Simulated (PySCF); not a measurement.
CH4, triplet, at the geometry of the source list (a higher spin typed on purpose: for a closed-shell molecule this is an excited state), with bond 5-1 at 3.0 times its length.

Here is a job for PySCF.
```python
from pyscf import gto, scf

mol = gto.Mole()
mol.atom = '''
    C    -0.000000   -0.000000    0.000000
    H    -0.706400   -0.282000   -0.768700
    H     0.115100    1.075200    0.007000
    H    -0.364700   -0.329700    0.963100
    H     2.868000   -1.390500   -0.604200
'''
mol.basis = '6-311g**'
mol.charge = 0
mol.spin = 2
mol.verbose = 4
mol.build()

mf = scf.UHF(mol)
mf.kernel()
mo_i, mo_e, stable_i, stable_e = mf.stability(internal=True, external=True, return_status=True, nroots=6, tol=1e-6)
print('internally stable:', stable_i, ' externally stable:', stable_e)
if not stable_i:
    umf = mf.copy()
    umf.scf_summary = {}
    umf.kernel(umf.make_rdm1(mo_i, mf.mo_occ))
```

Problem. What does this run give for the dipole moment, HOMO energy, number of basis functions, <S^2>, Mulliken (on the basis functions themselves) charges in atom order?

Solution. 
dipole moment: 0.62 D
HOMO energy: -11.52 eV
number of basis functions: 42
<S^2>: 2.008
Mulliken (on the basis functions themselves) charges in atom order: C1 -0.29, H2 0.10, H3 0.10, H4 0.10, H5 0.00

These values belong to the state on which the SCF converged, which isn't shown to be the lowest.
